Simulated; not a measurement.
**Smallest direct gap on the k points sampled of zinc-blende GaP at several levels of theory**

No measured gap is used here.

```json
[
 {"level (code)": "LDA+SOC", "value (eV)": "1.58", "cell (Å³/atom)": "20.24"},
 {"level (code)": "PBE+SOC", "value (eV)": "1.80", "cell (Å³/atom)": "20.24"},
 {"level (code)": "revPBE", "value (eV)": "1.52", "cell (Å³/atom)": "21.27"},
 {"level (code)": "PBE-D3(BJ)", "value (eV)": "1.85", "cell (Å³/atom)": "20.19"},
 {"level (code)": "PBE-D4", "value (eV)": "1.91", "cell (Å³/atom)": "20.05"},
 {"level (code)": "PBEsol-D3(BJ)", "value (eV)": "2.01", "cell (Å³/atom)": "19.59"},
 {"level (code)": "r²SCAN+SOC", "value (eV)": "2.34", "cell (Å³/atom)": "20.24"},
 {"level (code)": "r²SCAN-D4", "value (eV)": "2.47", "cell (Å³/atom)": "20.01"},
 {"level (code)": "B3LYP (VWN-RPA form)", "value (eV)": "2.98", "cell (Å³/atom)": "20.24"},
 {"level (code)": "HSE06+SOC", "value (eV)": "2.76", "cell (Å³/atom)": "20.24"},
 {"level (code)": "r²SCANh", "value (eV)": "2.93", "cell (Å³/atom)": "20.17"},
 {"level (code)": "Hartree–Fock", "value (eV)": "9.05", "cell (Å³/atom)": "20.24"}
]
```

At these levels the smallest gap is indirect and lower: LDA+SOC 1.41, PBE+SOC 1.57, PBE-D3(BJ) 1.59, PBE-D4 1.58, PBEsol-D3(BJ) 1.41, r²SCAN+SOC 1.82, r²SCAN-D4 1.83, B3LYP (VWN-RPA form) 2.80, HSE06+SOC 2.22, r²SCANh 2.32, Hartree–Fock 7.58 eV. Computed values are for a static lattice. Spin–orbit coupling is included only where a level's name says +SOC; with heavier elements it mostly lowers gaps and can invert bands.  Values are at the measured cell; revPBE at the level's own equilibrium cell; PBE-D3(BJ) at the level's own relaxed cell; PBE-D4 at the level's own equilibrium cell; PBEsol-D3(BJ) at the level's own relaxed cell; r²SCAN-D4 at the level's own equilibrium cell; r²SCANh at the level's own relaxed cell. Cutoffs and k meshes differ between the levels. The program's density-functional and Hartree–Fock values are scalar-relativistic unless marked +SOC, with PAW data made under PBE.

The program is a quantum-chemistry and plane-wave code.
